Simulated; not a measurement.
Program: an electronic-structure code.

The input (input.yaml):

```yaml
crystal:
  periodic: [false, false, false]
  atoms:
    - { symbol: C, position_ang: [-0.555723, 0.653859, -0.585106] }
    - { symbol: C, position_ang: [0.398438, -0.326711, 0.072384] }
    - { symbol: "N", position_ang: [0.040975, -0.604649, 1.430457] }
    - { symbol: H, position_ang: [-1.579318, 0.254616, -0.576156] }
    - { symbol: H, position_ang: [-0.270495, 0.856756, -1.626824] }
    - { symbol: H, position_ang: [-0.564801, 1.60515, -0.035319] }
    - { symbol: H, position_ang: [1.440138, 0.058958, 0.026027] }
    - { symbol: H, position_ang: [0.440438, -1.273086, -0.509594] }
    - { symbol: H, position_ang: [0.738948, -1.271194, 1.787031] }
magnetization:
  spin_polarized: true
  initial_magnetization: 1
basis:
  gaussian: { orbitals: def2-SVP }
hamiltonian:
  xc: r2scanh
neb:
  order_check: false
  images: 7
  f_tol: 0.05
  max_iterations: 8
  final_atoms:
    - { symbol: H, position_ang: [0.09422996, -0.26788661, 1.86491061] }
    - { symbol: H, position_ang: [0.50847082, -1.3075586, -0.81041499] }
    - { symbol: H, position_ang: [1.51728759, -0.0561957, -0.09109036] }
    - { symbol: H, position_ang: [-0.46554369, 1.43891115, 0.22266702] }
    - { symbol: H, position_ang: [-0.31830163, 0.94539448, -1.48014348] }
    - { symbol: H, position_ang: [-1.53540299, 0.17892908, -0.43634657] }
    - { symbol: "N", position_ang: [0.30283931, -1.06034687, 1.23916166] }
    - { symbol: C, position_ang: [0.49644522, -0.49594735, -0.06356824] }
    - { symbol: C, position_ang: [-0.51142459, 0.57839943, -0.46227565] }
  initial_path: idpp
```

Command:

```bash
$ dft run input.yaml --threads 2 --pin off --max-ram 3072MiB --backend cpu --events-out ev --progress --plain --runs-dir out
```

Question: What happens when this is run?

Answer: The program refused the input.

```
Error: 6 input errors — fix all and re-run
  1. invalid value for `neb.final_atoms`: atom 0 is H but atom 0 of crystal.atoms is C — the final endpoint must list the same atoms in the same order
  2. invalid value for `neb.final_atoms`: atom 1 is H but atom 1 of crystal.atoms is C — the final endpoint must list the same atoms in the same order
  3. invalid value for `neb.final_atoms`: atom 2 is H but atom 2 of crystal.atoms is N — the final endpoint must list the same atoms in the same order
  4. invalid value for `neb.final_atoms`: atom 6 is N but atom 6 of crystal.atoms is H — the final endpoint must list the same atoms in the same order
  5. invalid value for `neb.final_atoms`: atom 7 is C but atom 7 of crystal.atoms is H — the final endpoint must list the same atoms in the same order
  6. invalid value for `neb.final_atoms`: atom 8 is C but atom 8 of crystal.atoms is H — the final endpoint must list the same atoms in the same order
```

Run time: the r2SCANh/def2-SVP path search behind this (9 atoms in its input) lasted 0.03 s of wall time on 2 threads of Intel Xeon Platinum 8488C (Sapphire Rapids). The host was shared, so the time is rough. The program was a development build.
